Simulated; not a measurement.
Job for the program: R-CAM-B3LYP/def2-TZVPPD on H2O (SMILES O). Files ending in .json are basis or fitting sets from the Basis Set Exchange.

Input:
```yaml
crystal:
  periodic: [false, false, false]
  atoms:
    - {symbol: O, position_ang: [0.26080224, -0.08704100, 0.28512645]}
    - {symbol: H, position_ang: [0.83101260, -0.70921163, -0.17930911]}
    - {symbol: H, position_ang: [-0.61837091, -0.21400304, -0.08751087]}
basis:
  gaussian:
    orbitals: def2-TZVPPD.json
hamiltonian:
  xc: {name: CAM-B3LYP}
scf: {lower_state_search: off}
```

Output:

```
WARN dft: RAYON_NUM_THREADS=1 ignored (pool sized by the plan → 1); use --threads N
Functional definition: CAM-B3LYP
these checks for a lower state are left out or cut short: stability, starts, cluster_reference, orbital_swaps, neighbouring_geometries, increment
integrals: 0.01 GiB planned
302 factors; their error is unknown
integrals: 0.04 GiB planned
104 factors; integrals over basis functions are off by at most 3.8e-5 eV
mean field: 0.13 GiB planned
mean field evaluation 1: about -2076.2720 eV, gradient 4.9e1 eV
mean field evaluation 2: about -2072.8762 eV, gradient 6.7e1 eV
mean field evaluation 4: about -2080.0698 eV, gradient 2.4e-1 eV
mean field evaluation 8: about -2080.0742 eV, gradient 2.3e-1 eV
mean field evaluation 16: about -2080.0743 eV, gradient 2.1e-6 eV
mean field -2080.07427261 eV, -76.4413195935 hartree, gradient 2.1e-6 eV, S^2 0.000000; 0 other end points of the search recorded, 0 dependent functions left out
reference -2080.07436425 eV, -76.4413229612 hartree; 5, 5 occupied and 69, 69 virtual orbitals, 302 factors
Total energy: -2080.07436425 eV, -76.4413229612 hartree
Checks for a lower state left out: stability, starts, cluster_reference, orbital_swaps, neighbouring_geometries, increment
```

Self-consistency was reached.

Cost: roughly 0.4 core-seconds.
